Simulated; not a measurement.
**Telling isomers of CH6BO+ apart by their spectra**

These gas-phase data were calculated for one isomer of CH6BO+ at PBE0-D3(BJ)/def2-SVP (harmonic, unscaled wavenumbers; equilibrium rotational constants with average atomic masses):

* rotational constants: 34.78, 8.86, 7.442 GHz
* all wavenumbers above 1500 cm⁻¹: 3775, 3680, 3178, 3096, 2756, 2625, 1627

Candidates:

(1) `B[OH+]C`, a singlet
(2) `BC[OH2+]`, a singlet
(3) `CB[OH2+]`, a singlet

Assign the data to one candidate and say why.

Candidate (2). 2 modes lie between 3300 and 4000 cm⁻¹, one for each O–H bond, while (1) has 1. 2 modes lie between 2350 and 2900 cm⁻¹, one for each B–H bond, while (3) has 1.

The same quantities for all candidates:

```tsv
	rotational constants (GHz)	wavenumbers above 1500 cm⁻¹	E above the lowest, PBE0-D3(BJ)/def2-SVP (kcal/mol)
(1)	43.92, 9.172, 7.991	3719, 3266, 3255, 3110, 2854, 2686	23.0
(2)	34.78, 8.86, 7.442	3775, 3680, 3178, 3096, 2756, 2625, 1627	49.5
(3)	40.88, 8.132, 7.074	3779, 3681, 3173, 3114, 3040, 2758, 1600	0.0
```

Each candidate is one conformer. Programs: an electronic-structure code.

Cost: 6 timed runs behind this (inputs of 9 atoms) took 36 s to 3.1 min of wall time each (median 1.8 min), on one thread of Intel Xeon at 2.5 GHz (Skylake/Cascade Lake). The hosts were shared, so the times are rough. The program was a development build.
